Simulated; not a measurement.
Final energies of acetonitrile in kcal/mol relative to the state "singlet", each level at its own relaxed geometry (unnamed code in def2-TZVP; open shells unrestricted; singlets unrestricted at r2SCAN, unrestricted at B3LYP (VWN5), unrestricted at PBE0). Multiplicity 5 is not shown (unconverged, doubtful, dissociated or too high). An optimiser finds the nearest stationary point, so a lower structure may exist.

The multiplicity alone is fixed; the levels may sit in different spatial states of the open shells.

The structure taken as zero, at PBE0/def2-TZVP:

```xyz
6

C     -0.4868     0.0047    -0.0179
C      0.9615    -0.0093     0.0357
N      2.1098    -0.0203     0.0778
H     -0.8438    -0.7613    -0.7079
H     -0.9008    -0.1925     0.9720
H     -0.8399     0.9787    -0.3597
```
Charge 0, spin multiplicity 1.

```tsv
state	ends at PBE0 as	r2SCAN	B3LYP (VWN5)	PBE0
singlet	bonds of the start (C3v)	0.0	0.0	0.0
triplet	bonds of the start (Cs)	99.8	105.1	[?]
```

### Question
Estimate the withheld PBE0 energies.

### Answer

- triplet, PBE0: 103.3
